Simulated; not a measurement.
# H2Mg: single point in a Gaussian basis

The task is a single point in a Gaussian basis, for H2Mg. SMILES: [MgH2].

All numbers are computed with the Python package of the program. Level of theory: r2SCAN0/def2-SVP.

## (1) The system

Bond lengths: Mg1–H2 1.789 Å, Mg1–H3 1.773 Å. Angles: H2–Mg1–H3 174.7°.

No structure file is read: the coordinates are typed or built in the script.

## (2) Script

The input, energy_h2mg.py:

```python
"""Single point of H2Mg in a Gaussian basis."""

import warnings

import dft as az

warnings.simplefilter("ignore", az.DeckWarning)

system = (
    az.Crystal.molecule()
    .atom("Mg", (0.0408, -0.0511, 0.0084))
    .atom("H", (0.6449, 1.5516, 0.5242))
    .atom("H", (-0.6967, -1.5653, -0.5458))
)

calc = (
    system.calculation()
    .basis(gaussian="def2-SVP")
    .functional("r2scan0")
)
trace = []
out = calc.session().plan().execute(on_event=trace.append)
rep = out.report
for event in trace:
    if event["event"] == "mean_field_evaluation" and event["data"]["evaluation"] <= 25:
        print("pass {evaluation:3d}  E = {energy_ev:.6f} eV  gradient {gradient_ev:.1e}".format(**event["data"]))

print(f"E = {rep['free_energy_ev']:.6f} eV = {rep['free_energy_ev'] / 27.211386246:.7f} Ha")
print("converged:", rep["converged"], " doubts:", rep["published_state_doubts"] or "none")

state = rep["mean_field"]["state"]
print(f"mean field: {state['energy']['hartree']:.7f} Ha, <S^2> = {abs(state['spin_squared']):.4f}, stability: {state.get('stability', {}).get('kind')}")
```

## (3) Running it

Run with:

```console
$ python energy_h2mg.py
```

Output:

```text
pass   1  E = -5472.388969 eV  gradient 9.6e+00
pass   2  E = -5472.792525 eV  gradient 3.3e+00
pass   3  E = -5472.853503 eV  gradient 1.9e-01
pass   4  E = -5472.853492 eV  gradient 1.9e-01
pass   5  E = -5472.855162 eV  gradient 2.0e-01
pass   6  E = -5472.855329 eV  gradient 3.2e-02
pass   7  E = -5472.855336 eV  gradient 2.0e-03
pass   8  E = -5472.855336 eV  gradient 2.0e-03
pass   9  E = -5472.855336 eV  gradient 6.9e-04
pass  10  E = -5472.855336 eV  gradient 5.5e-05
pass  11  E = -5472.855336 eV  gradient 5.5e-05
pass  12  E = -5472.855336 eV  gradient 5.5e-05
E = -5472.855348 eV = -201.1237244 Ha
converged: True  doubts: none
mean field: -201.1237244 Ha, <S^2> = 0.0000, stability: minimum
```

Run time: 1.2 s. Hardware: 1 thread of Arm Neoverse V1, shared host; peak memory 0.14 GiB.

## (4) The run's own record

From the engine's report, whether the script printed it or not:

```
             item        value
SCF cycles in all           12
         orbitals           28
total energy (eV)  -5472.85535
```

## (5) The same input on the command line

Run from a file, the same calculation prints its log.

The input, input.yaml:

```yaml
crystal:
  periodic: [false, false, false]
  atoms:
    - { symbol: Mg, position_ang: [0.0408, -0.0511, 0.0084] }
    - { symbol: H, position_ang: [0.6449, 1.5516, 0.5242] }
    - { symbol: H, position_ang: [-0.6967, -1.5653, -0.5458] }
basis:
  gaussian: { orbitals: def2-SVP }
hamiltonian:
  xc: r2scan0
```

Run with:

```console
$ dft run input.yaml --threads 1 --pin off --max-ram 4096MiB --backend cpu --events-out ev --progress --plain --runs-dir out
```

Output:

```text
Warning: RAYON_NUM_THREADS=1 ignored (pool sized by the plan → 1); use --threads N
Engine: dft, aarch64-unknown-linux-gnu
Functional definition: r2SCAN0
  parameter a = 0.25
  parameter k0 = 0.174
  parameter k1 = 0.065
  parameter a1 = 4.9479
  exchange = (1 - a)*r2scan_x(k0 = k0, k1 = k1, a1 = a1) + a*exact_x
  correlation = r2scan_c
246 factors; integrals over basis functions are off by at most 6.2e-4 eV
mean field evaluation 1: about -5472.3890 eV, gradient 9.6e0 eV
mean field evaluation 2: about -5472.7925 eV, gradient 3.3e0 eV
mean field evaluation 4: about -5472.8535 eV, gradient 1.9e-1 eV
mean field evaluation 8: about -5472.8553 eV, gradient 2.0e-3 eV
mean field -5472.85533630 eV, -201.1237239746 hartree, gradient 5.5e-5 eV, S^2 0.000000; 0 other end points of the search recorded, 0 dependent functions left out
reference -5472.85534804 eV, -201.1237244059 hartree; 7, 7 occupied and 21, 21 virtual orbitals, 246 factors
Total energy: -5472.85534804 eV, -201.1237244059 hartree
```

Wall time 0.82 s (1 thread of Arm Neoverse V1, shared host); peak memory 0.079 GiB.

Script and command line differ by 0.000 meV in the energy.

## (6) Outcome

| quantity | value |
| --- | --- |
| total energy | -5472.8553 eV |

**Reading.** The run converged in 12 cycles with 28 orbitals. Reading the output:
- Total energies depend on the basis set; only differences at equal settings carry meaning.
- The geometry is a force-field or estimated start, not a minimum of this method, and the basis set is short of its limit.
- Early passes use coarser integrals and grids, so their energies can't be compared with the last.
